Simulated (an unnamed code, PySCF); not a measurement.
Wanted: the gas-phase enthalpy of formation of C1=CCC1 [cyclobutene] at 298 K. Reaction (SMILES): C1=CCC1 [cyclobutene] + 4 C (CH4) -> C=C (C2H4) + 3 CC (C2H6) [ethane]; bond separation energy.

Each molecule is optimised on its own at B3LYP-D3(BJ)/def2-TZVP (unnamed code), one conformer each, not searched for the lowest. Cores are frozen in the correlated levels unless marked. Open shells are spin-unrestricted. No spin-orbit coupling. Non-relativistic. Basis-set limits of correlation are two-point, X^-3; Hartree-Fock from the larger set. [CCSD(T)-MP2]/basis is that difference in the basis named. Thermal terms are rigid-rotor harmonic-oscillator values from B3LYP-D3(BJ) frequencies (PySCF) at 298.15 K and 1 atm. 1 Eh = 627.5095 kcal/mol. PBE is always shown; the other two functionals were drawn at random. The atomisation route leaves out scalar relativity and anharmonic zero-point terms, the atoms' spin-orbit terms, and in the frozen-core level the core correlation. Atomic data: G2/97 table in ASE.

Tabulated enthalpies of formation of the partners: C (CH4) -17.8 kcal/mol, ATcT 1.112; C=C (C2H4) 12.6 kcal/mol, ATcT 1.112; CC (C2H6) -20.0 kcal/mol, ATcT 1.112.

| level | computed ΔH of the reaction (kcal/mol) | ΔHf by atomisation and measured atoms (kcal/mol) |
|---|---|---|
| PBE/def2-TZVPD (unnamed code) | -13.5 | 16.3 |
| r2SCAN-D4/def2-TZVPD (unnamed code + dftd4) | -15.3 | 37.8 |
| PBE0-D4/def2-TZVPD (unnamed code + dftd4) | -15.5 | 28.0 |
| RI-MP2/CBS(cc-pVTZ,cc-pVQZ)+[CCSD(T)-MP2]/cc-pVTZ (unnamed code) | -15.4 | 40.6 |

Task: Derive ΔHf from the reaction at each level, and compare how far the levels part by the two routes.

Result: 
The partners sum to 23.8 kcal/mol (products minus other reactants), so ΔHf = (23.8 - ΔH):
- PBE/def2-TZVPD: 37.3; errors -0.2 by the reaction, -21.2 by atomisation
- r2SCAN-D4/def2-TZVPD: 39.1; errors +1.6 by the reaction, +0.3 by atomisation
- PBE0-D4/def2-TZVPD: 39.3; errors +1.8 by the reaction, -9.5 by atomisation
- RI-MP2/CBS(cc-pVTZ,cc-pVQZ)+[CCSD(T)-MP2]/cc-pVTZ: 39.2; errors +1.7 by the reaction, +3.1 by atomisation
All levels span 2.0 kcal/mol by the reaction and 24.3 by atomisation; without PBE they span 0.2 and 12.6. The errors are against the measured 37.5 kcal/mol (ATcT 1.112).
